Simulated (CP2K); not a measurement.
**C3H6F2 (1,3-difluoropropane) at BLYP-D3(BJ)/DZVP-MOLOPT-SR-GTH (core potential)**

Aim: the vertical singlet–triplet gap of C3H6F2 (1,3-difluoropropane) at BLYP-D3(BJ)/DZVP-MOLOPT-SR-GTH (core potential), from 2 runs. 

Program for the calculation: CP2K 2026.2.

1 further run of the same task is left out (set aside as unsound or not needed).

## (1) The system as given

C3H6F2: 11 atoms, total charge 0, spin state singlet. SMILES: `FCCCF`. The coordinates come from a PBE0-D4/def2-TZVP relaxation. This is one conformer, not always the lowest.

Bond lengths: F1–C2 1.383 Å, C2–C3 1.509 Å, C3–C4 1.507 Å, C4–F5 1.386 Å, C2–H6 1.096 Å, C2–H7 1.093 Å, C3–H8 1.093 Å, C3–H9 1.095 Å, C4–H10 1.095 Å, C4–H11 1.093 Å. Some angles: F1–C2–C3 109.8°, C2–C3–C4 112.4°, C3–C4–F5 110.3°, F1–C2–H6 107.7°, F1–C2–H7 107.9°, C3–C2–H6 111.1°, C3–C2–H7 111.3°, C2–C3–H8 109.6°, C2–C3–H9 109.3°, C4–C3–H8 109.6°.

## (2) A single-point energy at BLYP-D3(BJ)/DZVP-MOLOPT-SR-GTH (core potential)

The input, job.inp:

```
&FORCE_EVAL
  METHOD QUICKSTEP
  &DFT
    BASIS_SET_FILE_NAME BASIS_MOLOPT
    POTENTIAL_FILE_NAME GTH_POTENTIALS
    ! Quickstep
    &QS
      METHOD GPW
      EPS_DEFAULT 1.0E-10
    &END QS
    &MGRID
      CUTOFF 400
      REL_CUTOFF 50
      NGRIDS 4
    &END MGRID
    &POISSON
      PERIODIC NONE
      POISSON_SOLVER MULTIPOLE
    &END POISSON
    &SCF
      SCF_GUESS ATOMIC
      EPS_SCF 1.0E-06
      MAX_SCF 100
      ADDED_MOS 3
      &DIAGONALIZATION
        ALGORITHM STANDARD
      &END DIAGONALIZATION
      &MIXING
        METHOD DIRECT_P_MIXING
        ALPHA 0.4
      &END MIXING
    &END SCF
    &XC
      &XC_FUNCTIONAL BLYP
      &END XC_FUNCTIONAL
      &VDW_POTENTIAL
        POTENTIAL_TYPE PAIR_POTENTIAL
        &PAIR_POTENTIAL
          TYPE DFTD3(BJ)
          PARAMETER_FILE_NAME dftd3.dat
          REFERENCE_FUNCTIONAL BLYP
          R_CUTOFF 15
        &END PAIR_POTENTIAL
      &END VDW_POTENTIAL
    &END XC
    &PRINT
      &MOMENTS
        PERIODIC F
        REFERENCE COM
        MAX_MOMENT 1
      &END MOMENTS
      &MO ON
        ENERGIES T
        OCCUPATION_NUMBERS T
        NDIGITS 6
        &EACH
          QS_SCF 0
        &END EACH
        ADD_LAST NUMERIC
      &END MO
      &HIRSHFELD OFF
      &END HIRSHFELD
    &END PRINT
  &END DFT
  ! atoms, cell and kinds
  &SUBSYS
    ! box in angstrom
    &CELL
      ABC 10.9 10.6 9.9
      PERIODIC NONE
    &END CELL
    &COORD
      F     -1.964400     1.432700    -0.107100
      C     -0.715300     1.000700     0.300600
      C     -0.375000    -0.298800    -0.387800
      C      0.967500    -0.838200     0.034700
      F      1.975600     0.040200    -0.331200
      H     -0.744500     0.875300     1.388600
      H      0.008000     1.781800     0.054100
      H     -0.388200    -0.154300    -1.471600
      H     -1.138100    -1.046200    -0.147100
      H      1.026200    -0.968100     1.120800
      H      1.173400    -1.798000    -0.445900
    &END COORD
    &TOPOLOGY
      &CENTER_COORDINATES
      &END CENTER_COORDINATES
    &END TOPOLOGY
    &KIND F
      BASIS_SET DZVP-MOLOPT-SR-GTH-q7
      POTENTIAL GTH-BLYP-q7
    &END KIND
    &KIND C
      BASIS_SET DZVP-MOLOPT-SR-GTH-q4
      POTENTIAL GTH-BLYP-q4
    &END KIND
    &KIND H
      BASIS_SET DZVP-MOLOPT-SR-GTH-q1
      POTENTIAL GTH-BLYP-q1
    &END KIND
  &END SUBSYS
&END FORCE_EVAL
&GLOBAL
  PROJECT_NAME job
  RUN_TYPE ENERGY
  PRINT_LEVEL MEDIUM
&END GLOBAL
```

Command:

```bash
$ OMP_NUM_THREADS=1 cp2k.psmp job.inp > job.out
```

The program printed:

```text
CP2K| version string:                                       CP2K version 2026.2
[...]
 GLOBAL| Method name                                                        CP2K
[...]
 GLOBAL| Run type                                                         ENERGY
[...]
 DFT| Spin restricted Kohn-Sham (RKS) calculation                            RKS
 DFT| Multiplicity                                                             1
[...]
 DFT| Charge                                                                   0
[...]
 FUNCTIONAL| BECKE88:
 FUNCTIONAL| LYP:
[...]
 QS| Method:                                                                 GPW
[...]
 QS| Density cutoff [a.u.]:                                                200.0
[...]
 QS| Relative density cutoff [a.u.]:                                        25.0
[...]
                             - Atoms:                                         11
[...]
                             - Spherical basis functions:                     95
[...]
 Number of electrons:                                                         32
[...]
     1 P_Mix/Diag. 0.40E+00    1.0     0.91600558       -68.1588283056 -6.82E+01
[...]
    12 DIIS/Diag.  0.30E-05    1.0     0.00000084       -69.0522524135 -5.58E-11
  *** SCF run converged in    12 steps ***
[...]
  Overlap energy of the core charge distribution:               0.00000166554013
  Self energy of the core charge distribution:               -177.79598065433851
  Core Hamiltonian energy:                                     52.15298560196675
  Hartree energy:                                              73.29237500737028
  Exchange-correlation energy:                                -16.68840513461250
  Dispersion energy:                                           -0.01322889944950
  Total energy:                                               -69.05225241352335
[...]
                     Mulliken Population Analysis
 #  Atom  Element  Kind  Atomic population                           Net charge
       1     F        1          7.210402                             -0.210402
       2     C        2          3.964207                              0.035793
       3     C        2          4.129846                             -0.129846
       4     C        2          3.965313                              0.034687
       5     F        1          7.206250                             -0.206250
       6     H        3          0.923556                              0.076444
       7     H        3          0.919886                              0.080114
       8     H        3          0.918503                              0.081497
       9     H        3          0.917084                              0.082916
      10     H        3          0.924050                              0.075950
      11     H        3          0.920902                              0.079098
 # Total charge                             32.000000                 -0.000000
[...]
  Dipole moment [Debye]
    X=  0.1940375E+00 Y= -0.1731985E+01 Z=  0.7735885E+00  Total=      1.9067939
 ENERGY| Total FORCE_EVAL ( QS ) energy [hartree]            -69.052252413523348
[...]
```

It took 14 s on 1 thread of AMD EPYC 9R14 (Zen 4), shared host; peak memory 0.92 GiB.

## (3) The triplet at the same level

The input, molecule.xyz:

```xyz
11

F     -1.964400     1.432700    -0.107100
C     -0.715300     1.000700     0.300600
C     -0.375000    -0.298800    -0.387800
C      0.967500    -0.838200     0.034700
F      1.975600     0.040200    -0.331200
H     -0.744500     0.875300     1.388600
H      0.008000     1.781800     0.054100
H     -0.388200    -0.154300    -1.471600
H     -1.138100    -1.046200    -0.147100
H      1.026200    -0.968100     1.120800
H      1.173400    -1.798000    -0.445900
```

The input, calc.inp:

```
&FORCE_EVAL
  METHOD QS
  &DFT
    BASIS_SET_FILE_NAME BASIS_MOLOPT
    POTENTIAL_FILE_NAME GTH_POTENTIALS
    MULTIPLICITY 3
    UNRESTRICTED_KOHN_SHAM T
    ! Quickstep
    &QS
      METHOD GPW
      EPS_DEFAULT 1.0E-10
    &END QS
    &MGRID
      CUTOFF 400
      REL_CUTOFF 50
      NGRIDS 4
    &END MGRID
    &POISSON
      PERIODIC NONE
      POISSON_SOLVER MULTIPOLE
    &END POISSON
    &SCF
      SCF_GUESS ATOMIC
      EPS_SCF 1.0E-06
      MAX_SCF 40
      &OT
        MINIMIZER DIIS
        PRECONDITIONER FULL_SINGLE_INVERSE
      &END OT
      &OUTER_SCF
        EPS_SCF 1.0E-06
        MAX_SCF 8
      &END OUTER_SCF
    &END SCF
    ! exchange and correlation
    &XC
      &XC_FUNCTIONAL BLYP
      &END XC_FUNCTIONAL
      &VDW_POTENTIAL
        POTENTIAL_TYPE PAIR_POTENTIAL
        &PAIR_POTENTIAL
          TYPE DFTD3(BJ)
          PARAMETER_FILE_NAME dftd3.dat
          REFERENCE_FUNCTIONAL BLYP
          R_CUTOFF 15
        &END PAIR_POTENTIAL
      &END VDW_POTENTIAL
    &END XC
    &PRINT
      &MOMENTS
        PERIODIC F
        REFERENCE COM
        MAX_MOMENT 1
      &END MOMENTS
      &MO_CUBES
        NLUMO 5
        NHOMO -1
        WRITE_CUBE F
      &END MO_CUBES
      &HIRSHFELD OFF
      &END HIRSHFELD
    &END PRINT
  &END DFT
  ! atoms, cell and kinds
  &SUBSYS
    ! vacuum box
    &CELL
      ABC 10.9 10.6 9.9
      PERIODIC NONE
    &END CELL
    &TOPOLOGY
      COORD_FILE_NAME molecule.xyz
      COORD_FILE_FORMAT XYZ
      &CENTER_COORDINATES
      &END CENTER_COORDINATES
    &END TOPOLOGY
    &KIND F
      BASIS_SET DZVP-MOLOPT-SR-GTH-q7
      POTENTIAL GTH-BLYP-q7
    &END KIND
    &KIND C
      BASIS_SET DZVP-MOLOPT-SR-GTH-q4
      POTENTIAL GTH-BLYP-q4
    &END KIND
    &KIND H
      BASIS_SET DZVP-MOLOPT-SR-GTH-q1
      POTENTIAL GTH-BLYP-q1
    &END KIND
  &END SUBSYS
&END FORCE_EVAL

&GLOBAL
  PROJECT_NAME calc
  RUN_TYPE ENERGY
  PRINT_LEVEL MEDIUM
&END GLOBAL
```

Command:

```bash
$ OMP_NUM_THREADS=1 cp2k.psmp -i calc.inp -o calc.out
```

The program printed, shortened:

```text
CP2K| version string:                                       CP2K version 2026.2
[...]
 GLOBAL| Method name                                                        CP2K
[...]
 GLOBAL| Run type                                                         ENERGY
[...]
 DFT| Spin unrestricted (spin-polarized) Kohn-Sham calculation               UKS
 DFT| Multiplicity                                                             3
[...]
 DFT| Charge                                                                   0
[...]
 FUNCTIONAL| BECKE88:
 FUNCTIONAL| LYP:
[...]
 QS| Method:                                                                 GPW
[...]
 QS| Density cutoff [a.u.]:                                                200.0
[...]
 QS| Relative density cutoff [a.u.]:                                        25.0
[...]
                             - Atoms:                                         11
[...]
                             - Spherical basis functions:                     95
[...]
 Number of electrons:                                                         17
[...]
     1 OT DIIS     0.80E-01    1.8     0.06848498       -65.4305101932 -6.54E+01
[...]
    14 OT DIIS     0.80E-01    1.9     0.00000093       -68.7233149185 -1.16E-09
  *** SCF run converged in    14 steps ***
[...]
  Overlap energy of the core charge distribution:               0.00000166554013
  Self energy of the core charge distribution:               -177.79598065433851
  Core Hamiltonian energy:                                     52.29719043495571
  Hartree energy:                                              73.40202889562454
  Exchange-correlation energy:                                -16.61332636081376
  Dispersion energy:                                           -0.01322889944950
  Total energy:                                               -68.72331491848138
[...]
                     Mulliken Population Analysis
 #  Atom  Element  Kind  Atomic population (alpha,beta) Net charge  Spin moment
       1     F        1         3.672516     3.369176    -0.041691     0.303340
       2     C        2         2.315498     1.793956    -0.109454     0.521541
       3     C        2         2.159984     1.981194    -0.141179     0.178790
[...]
  Dipole moment [Debye]
    X= -0.2480554E-01 Y= -0.1533975E+01 Z=  0.1640863E+00  Total=      1.5429251
[...]
 HOMO - LUMO gap [eV] :    0.316092
 ENERGY| Total FORCE_EVAL ( QS ) energy [hartree]            -68.723314918481378
[...]
```

Wall time 4.3 min (1 thread of AMD EPYC 9R14 (Zen 4), shared host); peak memory 1.2 GiB.

## (4) What came out

Level: BLYP-D3(BJ)/DZVP-MOLOPT-SR-GTH (core potential).

```
                                        quantity          value
                           singlet: total energy   -69.05225 Eh
                          singlet: dipole moment         1.91 D
                            singlet: HOMO energy       -7.54 eV
                            singlet: LUMO energy        1.67 eV
                          singlet: HOMO–LUMO gap        9.21 eV
                      singlet: dispersion energy  -34.73 kJ/mol
                           triplet: total energy   -68.72331 Eh
                          triplet: dipole moment         1.54 D
                      triplet: dispersion energy  -34.73 kJ/mol
                                   triplet: ⟨S²⟩          2.003
vertical energy of the triplet above the singlet       8.951 eV
```

What this shows: At this shape the triplet lies 8.95 eV (206 kcal/mol) above the singlet.
